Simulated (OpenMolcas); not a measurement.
# BN (SMILES B#N), step by step

Aim: a single-point energy (triplet BN, UHF/ANO-RCC-MB), then a single-point energy (triplet BN, CASSCF(8,8)/ANO-RCC-VDZP), then the energy (triplet BN, CASPT2(8,8)/ANO-RCC-VDZP), then the energy (doublet BN+, CASPT2(7,8)/ANO-RCC-VDZP) of BN. 

The calculation is run with OpenMolcas 26.06.

**1. The system as given**

BN has 2 atoms, charge 0, and is taken as a triplet. As SMILES, `B#N`. The coordinates come from a GFN2-xTB relaxation.

Bond lengths: B1–N2 1.268 Å.

**2. A single-point energy at UHF/ANO-RCC-MB (DKH2) (run 1)**

Input file struct.xyz:

```xyz
2

B      0.000000     0.000000     0.000000
N      0.000000     0.000000     1.268430
```

Input file step1.input:

```
>>> EXPORT MOLCAS_PRINT=2
&gateway
coord = struct.xyz
basis = ANO-RCC-MB
group = NoSym
&seward
&scf
uhf
spin = 3
prorbitals = 0
```

Command:

```
$ export MOLCAS_MEM=1860
$ pymolcas step1.input > step1.log
```

The log of the run:

```text
--- Start Module: gateway ---
[...]
--- Stop Module: gateway /rc=_RC_ALL_IS_WELL_ ---
--- Start Module: seward ---
[...]
      Basis functions           10
--- Stop Module: seward /rc=_RC_ALL_IS_WELL_ ---
--- Start Module: scf ---
[...]
       Convergence after  26 Iterations
[...]
::    Total SCF energy                                -78.9368103824
[...]
      Total spin, S                                     1.0234120707
[...]
      Total electronic charge=   12.000000
      Total            charge=   -0.000000
[...]
      Dipole Moment (debye):
      Origin of the operator (angstrom)=    0.0000    0.0000    0.7101
                   X=  1.7440E-14               Y= -7.8960E-14               Z= -1.8160E+00           Total=  1.8160E+00
      Quadrupole Moment (debye*angstrom):
[...]
--- Stop Module: scf /rc=_RC_ALL_IS_WELL_ ---
[...]
```

Wall time 2.3 s (1 thread of Arm Neoverse V1, shared host); peak memory 0.37 GiB.

**3. The energy at CASSCF(8,8)/ANO-RCC-VDZP (DKH2, RICD fitting) (run 2)**

struct.xyz is that of step 2.

Input file step2.input:

```
&GATEWAY
Coord=struct.xyz
Basis=ANO-RCC-MB
Group=NoSym
&SEWARD
&RASSCF
FileOrb=$CurrDir/step1.UnaOrb
Spin=3
Nactel=8 0 0
Inactive=2
Ras2=8
OrbListing=Nothing
>>> COPY $Project.RunFile RUNFIL1
>>> COPY $Project.RasOrb INPORB
&GATEWAY
Coord=struct.xyz
Basis=ANO-RCC-VDZP
Group=NoSym
RICD
&SEWARD
>>> COPY $Project.RunFile RUNFIL2
&EXPBAS
&RASSCF
FileOrb=$Project.ExpOrb
Spin=3
Nactel=8 0 0
Inactive=2
Ras2=8
OrbListing=Nothing
OrbAppear=Compact
```

Command:

```
$ export MOLCAS_MEM=1860
$ pymolcas step2.input > step2.log
```

The log of the run:

```text
--- Start Module: gateway ---
[...]
--- Stop Module: gateway /rc=_RC_ALL_IS_WELL_ ---
[...]
      Basis functions           10
[...]
      Number of active orbitals                  8
[...]
      Spin quantum number                      1.0
[...]
      Active orbitals                            8
[...]
      Number of CSFs                          2352
[...]
      Number of root(s) required                 1
[...]
      Convergence after  6 iterations
[...]
      printout of CI-coefficients larger than  0.05 for root  1
      energy=     -79.034833
      conf/sym  11111111     Coeff  Weight
             5  22u2u000   0.95140 0.90516
            10  2u220u00   0.07153 0.00512
            86  22uud00u  -0.08941 0.00799
           194  22u0u002   0.13388 0.01792
           263  220uuu0d   0.10437 0.01089
           398  2uud200u  -0.09050 0.00819
[...]
      Natural orbitals and occupation numbers for root  1
      sym 1:   1.985334   1.949542   0.981698   1.917799   1.013094   0.046963   0.017604   0.087966
      ************************************************************************************************************************
      *                                                    Final results                                                     *
[...]
::    RASSCF root number  1 Total energy:    -79.03483335
[...]
      Basis functions           28
[...]
--- Start Module: expbas ---
[...]
--- Stop Module: expbas /rc=_RC_ALL_IS_WELL_ ---
--- Start Module: rasscf ---
[...]
      Convergence after 11 iterations
[...]
      Natural orbitals and occupation numbers for root  1
      sym 1:   1.987485   1.969030   1.941060   0.986398   1.005136   0.061698   0.018138   0.031055
      ************************************************************************************************************************
      *                                                    Final results                                                     *
[...]
::    RASSCF root number  1 Total energy:    -79.13767387
[...]
      Total electronic charge=   12.000000
      Total            charge=   -0.000000
[...]
      Dipole Moment (debye):
      Origin of the operator (angstrom)=    0.0000    0.0000    0.7101
                   X=  3.0026E-09               Y=  7.1720E-10               Z= -1.7986E+00           Total=  1.7986E+00
      Quadrupole Moment (debye*angstrom):
[...]
--- Stop Module: rasscf /rc=_RC_ALL_IS_WELL_ ---
[...]
```

It took 5.1 s on 1 thread of Arm Neoverse V1, shared host; peak memory 0.37 GiB.

**4. A single-point energy at CASPT2(8,8)/ANO-RCC-VDZP (DKH2, RICD fitting, ipea shift 0.25 Eh, pt2 variant SS) (run 3)**

struct.xyz is that of step 3.

Input file step3.inp:

```
&GATEWAY
 COORD=struct.xyz
 BASIS=ANO-RCC-VDZP
 GROUP=NoSym
 RICD

&SEWARD

&RASSCF
 FILEORB=$CurrDir/step2.RasOrb
 SPIN=3
 NACTEL=8 0 0
 INACTIVE=2
 RAS2=8
 ORBLISTING=Nothing
 ORBAPPEAR=Compact

&CASPT2
 IMAGINARY=0.2
```

Command:

```
$ export MOLCAS_MEM=1860
$ pymolcas step3.inp > step3.log
```

The log of the run:

```text
--- Start Module: gateway ---
[...]
--- Stop Module: gateway /rc=_RC_ALL_IS_WELL_ ---
[...]
      Basis functions           28
[...]
--- Start Module: rasscf ---
[...]
      Number of active orbitals                  8
[...]
      Spin quantum number                      1.0
[...]
      Active orbitals                            8
[...]
      Number of CSFs                          2352
[...]
      Number of root(s) required                 1
[...]
      Convergence after  6 iterations
[...]
      printout of CI-coefficients larger than  0.05 for root  1
      energy=     -79.137674
      conf/sym  11111111     Coeff  Weight
             1  222uu000   0.96775 0.93654
            78  22uudu00   0.06082 0.00370
           184  22u0ud0u  -0.09170 0.00841
           206  2u20200u  -0.05654 0.00320
           246  220uu200  -0.12032 0.01448
           269  2udu2u00  -0.05693 0.00324
      Natural orbitals and occupation numbers for root  1
      sym 1:   1.987486   1.969030   1.941054   0.986397   1.005137   0.061704   0.018138   0.031054
      ************************************************************************************************************************
      *                                                    Final results                                                     *
[...]
::    RASSCF root number  1 Total energy:    -79.13767387
[...]
      Total electronic charge=   12.000000
      Total            charge=   -0.000000
[...]
      Dipole Moment (debye):
      Origin of the operator (angstrom)=    0.0000    0.0000    0.7101
                   X=  8.3445E-10               Y=  2.1993E-10               Z= -1.7986E+00           Total=  1.7986E+00
      Quadrupole Moment (debye*angstrom):
[...]
--- Stop Module: rasscf /rc=_RC_ALL_IS_WELL_ ---
--- Start Module: caspt2 ---
[...]
      E2 (Variational):          -0.1079748286
      Total energy:             -79.2456487005
[...]
      Reference weight:           0.96503
[...]
::    CASPT2 Root  1     Total energy:    -79.24564870
[...]
--- Stop Module: caspt2 /rc=_RC_ALL_IS_WELL_ ---
[...]
```

Wall time 3.3 s (1 thread of Arm Neoverse V1, shared host); peak memory 0.082 GiB.

**5. The doublet cation: the energy at CASPT2(7,8)/ANO-RCC-VDZP (DKH2, RICD fitting, ipea shift 0.25 Eh, pt2 variant SS) (run 4)**

Input file step4.inp:

```
&GATEWAY
 Coord
 2
 angstrom
 B        0.000000       0.000000       0.000000
 N        0.000000       0.000000       1.268430
 Basis=ANO-RCC-VDZP
 Group=NoSym
 RICD

&SEWARD

&RASSCF
 FileOrb=$CurrDir/step2.RasOrb
 Spin=2
 Nactel=7 0 0
 Inactive=2
 Ras2=8
 OrbListing=Nothing
 OrbAppear=Compact

&CASPT2
 Imaginary=0.2
```

Command:

```
$ export MOLCAS_MEM=1860
$ pymolcas step4.inp > step4.log
```

The log of the run:

```text
--- Start Module: gateway ---
[...]
--- Stop Module: gateway /rc=_RC_ALL_IS_WELL_ ---
[...]
      Basis functions           28
[...]
--- Start Module: rasscf ---
[...]
      Number of active orbitals                  8
[...]
      Spin quantum number                      0.5
[...]
      Active orbitals                            8
[...]
      Number of CSFs                          2352
[...]
      Number of root(s) required                 1
[...]
      Convergence after 10 iterations
[...]
      printout of CI-coefficients larger than  0.05 for root  1
      energy=     -78.737293
      conf/sym  11111111     Coeff  Weight
             2  22u20000  -0.89548 0.80188
            25  2ud2u000   0.13146 0.01728
            38  ud220u00   0.05106 0.00261
            57  2uu2d000   0.10032 0.01006
            84  22u00002   0.11127 0.01238
           130  220u0u0d   0.07866 0.00619
[...]
      Natural orbitals and occupation numbers for root  1
      sym 1:   1.983041   1.742341   0.977782   1.916076   0.247911   0.034219   0.012805   0.085824
      ************************************************************************************************************************
      *                                                    Final results                                                     *
[...]
::    RASSCF root number  1 Total energy:    -78.73729301
[...]
      Total electronic charge=   11.000000
      Total            charge=    1.000000
[...]
      Dipole Moment (debye):
      Origin of the operator (angstrom)=    0.0000    0.0000    0.7101
                   X=  2.7159E-08               Y=  8.7986E-09               Z= -2.5726E+00           Total=  2.5726E+00
      Center of Charge (angstrom)
[...]
--- Stop Module: rasscf /rc=_RC_ALL_IS_WELL_ ---
[...]
--- Start Module: caspt2 ---
[...]
      E2 (Variational):          -0.0808047660
      Total energy:             -78.8180977785
[...]
      Reference weight:           0.97381
[...]
::    CASPT2 Root  1     Total energy:    -78.81809778
[...]
--- Stop Module: caspt2 /rc=_RC_ALL_IS_WELL_ ---
[...]
```

Run time: 3.6 s. Hardware: 1 thread of Arm Neoverse V1, shared host; peak memory 0.082 GiB.

**6. Overview of the runs**

| run | level | integral approximation | active rule | partner | energy (Eh) | dipole moment (D) of the reference | wall time |
| --- | --- | --- | --- | --- | --- | --- | --- |
| 1 | UHF/ANO-RCC-MB (DKH2) | none | – | base | -78.936810 | 1.82 | 2.3 s |
| 2 | CASSCF(8,8)/ANO-RCC-VDZP (DKH2, RICD fitting) | RICD | frontier window | base | -79.137674 | 1.80 | 5.1 s |
| 3 | CASPT2(8,8)/ANO-RCC-VDZP (DKH2, RICD fitting, ipea shift 0.25 Eh, pt2 variant SS) | RICD | frontier window | base | -79.245649 | 1.80 | 3.3 s |
| 4 | CASPT2(7,8)/ANO-RCC-VDZP (DKH2, RICD fitting, ipea shift 0.25 Eh, pt2 variant SS) | RICD | frontier window | cation | -78.818098 | – | 3.6 s |

**7. Results**

| quantity | value |
| --- | --- |
| doublet cation: total energy | -78.81810 Eh |
| vertical ionisation energy (to the doublet cation) | 11.634 eV |

In words: Removing an electron at fixed nuclei costs 11.63 eV (268 kcal/mol). In run 1 the basis is minimal, so the values are rough. All runs together took 14 s, the longest 5.1 s.
